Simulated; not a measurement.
Species: [diamino(methyl)silyl]methane, C2H10N2Si, net charge 0, singlet state. SMILES: C[Si](C)(N)N
Geometry from a B3LYP-D3(BJ)/def2-TZVP optimisation:
```
Si
N 1 1.7232
H 2 1.0068 1 121.33
H 2 1.0076 3 111.68 1 -153.03
N 1 1.7232 2 105.70 3 155.70
H 5 1.0068 1 121.33 2 155.70
H 5 1.0076 6 111.68 1 -153.03
C 1 1.8761 2 105.35 3 32.35
H 8 1.0921 1 111.16 2 59.74
H 8 1.0924 9 107.87 1 -121.53
H 8 1.0937 9 107.89 10 -115.76
C 1 1.8761 2 116.01 3 -88.00
H 12 1.0921 1 111.16 2 -56.77
H 12 1.0924 13 107.87 1 -121.53
H 12 1.0937 13 107.89 14 -115.76
```
Charge 0, spin multiplicity 1.

Wanted: enthalpy of formation at 298 K, in kcal/mol. Set-up: no dispersion term unless named; open shells spin-unrestricted; non-relativistic; no spin-orbit coupling; LANL2DZ with its own core potentials from Na on; valence correlation only. CBS(X,Y): correlation extrapolated as X^-3; Hartree-Fock from the larger set. Ab initio and DFT rows: single points at B3LYP-D3(BJ) geometries, with unscaled harmonic terms from B3LYP/6-31G* at its own minima, enthalpies of formation by atomisation with measured atoms.

```
species       coefficient  E at B3LYP/LANL2DZ, Eh  E at PBE/def2-TZVPD, Eh  H(298 K) - E, kcal/mol
------------  -----------  -------------------------------  --------------------------------  ----------------------
C[Si](C)(N)N           +1                       -195.67804                        -481.00338                   85.84
C atom                 -2                        -37.85342                         -37.79605                       -
H atom                -10                         -0.49891                          -0.49962                       -
N atom                 -2                        -54.59599                         -54.53224                       -
Si atom                -1                         -3.76347                        -289.22297                       -
```

The atoms take no thermal term, since their enthalpies of formation at 0 K are used: the result is the sum of coefficient times E, plus the molecule's thermal term, plus number times (enthalpy of formation minus H(298) - H(0)) over the atoms. Measured values of the atoms (G2/97 table in ASE), kcal/mol:

```csv
atom,number,enthalpy of formation of the gas at 0 K,H(298) - H(0) of the element's standard state
C,2,169.98,0.25
H,10,51.63,1.01
N,2,112.53,1.04
Si,1,106.60,0.76
```

Coupled cluster is a level with limits of its own, used here on species with T1 under 0.025 (0.045 for open shells) and stable references: CCSD(T)/CBS(cc-pV(T+d)Z,cc-pV(Q+d)Z). Value to compare with, CCSD(T)/CBS(cc-pV(T+d)Z,cc-pV(Q+d)Z): -68.1 kcal/mol. 1 Eh = 627.5095 kcal/mol.

Problem. Compute it at each level from the table, and compare with CCSD(T)/CBS(cc-pV(T+d)Z,cc-pV(Q+d)Z).

Solution. 
- B3LYP/LANL2DZ: the sum of coefficient times E is -2.02665 Eh, or -1271.74 kcal/mol; the thermal terms add 85.84; the atoms' measured terms add 1174.48. Result: -11.4 kcal/mol. Its difference against CCSD(T)/CBS(cc-pV(T+d)Z,cc-pV(Q+d)Z) is 56.7 kcal/mol.
- PBE/def2-TZVPD: the sum of coefficient times E is -2.12763 Eh, or -1335.11 kcal/mol; the thermal terms add 85.84; the atoms' measured terms add 1174.48. Result: -74.8 kcal/mol. Its difference against CCSD(T)/CBS(cc-pV(T+d)Z,cc-pV(Q+d)Z) is -6.7 kcal/mol.
